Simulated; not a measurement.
Two isomers of C3H4O2: A = `O=CCC=O`, B = `C=CC(=O)O`.

Isolated molecules relaxed with PBE0-D4/def2-TZVP; ΔE leaves out vibrations. CCSD(T)/CBS adds triple-zeta CCSD(T) − MP2 to the extrapolated MP2 energy (def2 sets, frozen cores). DFT in def2-TZVPP. B3LYP here is the variant with VWN-RPA as its local correlation; programs differ in this. Each species was taken in one conformer, which may not be the lowest.

A:

Z-matrix (Å, degrees):
```
C
C 1 1.508
C 1 1.514 2 110.4
H 1 1.097 2 107.1 3 -115.5
H 1 1.090 2 113.0 3 123.6
O 2 1.200 1 122.8 3 60.7
H 2 1.109 1 116.1 3 -117.6
O 3 1.196 1 123.6 2 133.2
H 3 1.108 1 114.4 2 -46.8
```

B:

Z-matrix (Å, degrees):
```
C
C 1 1.327
H 1 1.084 2 121.1
H 1 1.083 2 121.2 3 -180.0
C 2 1.474 1 124.1 3 180.0
H 2 1.083 1 122.2 3 -0.0
O 5 1.345 2 113.8 1 0.0
O 5 1.204 2 123.7 1 -180.0
H 7 0.967 5 106.1 2 -180.0
```

Task: Which is lower in electronic energy at CCSD(T)/CBS, and by how much? (Best estimate.)

Result: The calculation gave: B, by 17.8 kcal/mol.

Task: Give E(B) − E(A) in kcal/mol with B2PLYP, CCSD(T)/def2-SVP, MP2/def2-TZVPP, PBE-D4, LDA (SPW92), B3LYP, B3LYP-D4. (Estimate.)

Result: the program gave: B2PLYP -16.9, CCSD(T)/def2-SVP -14.8, MP2/def2-TZVPP -17.4, PBE-D4 -16.6, LDA (SPW92) -21.0, B3LYP -16.9, B3LYP-D4 -17.1. None reverses the order clearly.

Task: Does the order hold for the free energy at 298.15 K (harmonic terms from PBE0-D4)? (Estimate.)

Result: The calculation gave: Yes: G(B) − G(A) = -15.4 kcal/mol, for one conformer each. Modes under 60 cm⁻¹, often nearly free rotors, make the harmonic entropy too high.

Largest T1 diagnostic: 0.016.

From r2SCAN to r2SCAN0 (25 % exact exchange), in def2-TZVPP and without D4, E(B) − E(A) moves by −0.7 kcal/mol. Leaving LDA and LC-ωPBE aside and taking each functional with its dispersion term where it has one, the values, not all of them listed here, spread over 3.6 kcal/mol, from r2SCAN0-D4 to revPBE-D4. LDA lies −4.5 kcal/mol from PBE without D4.

Wall times of runs on species here (9 atoms): LC-wPBE/def2-TZVPP single point, 0.65 s on 4 threads; PBE-D4/def2-TZVPP single point (2 runs), 0.65 to 3.9 s each on 2 to 4 threads; r2SCAN0-D4/def2-TZVPP single point (2 runs), 1 to 6.5 s each on 2 to 4 threads; B3LYP-D4/def2-TZVPP single point (2 runs), 1 to 7.5 s each on 2 to 4 threads; PBE0-D4/def2-TZVP relaxation (2 runs), 5.5 s to 2.1 min each on 2 to 4 threads; PBE0-D4/def2-TZVP vibrational analysis (2 runs), 27 s to 5.7 min each on 2 to 4 threads. The processor was AMD EPYC 9R45 (where recorded). Some hosts were shared, and the program was a development build.
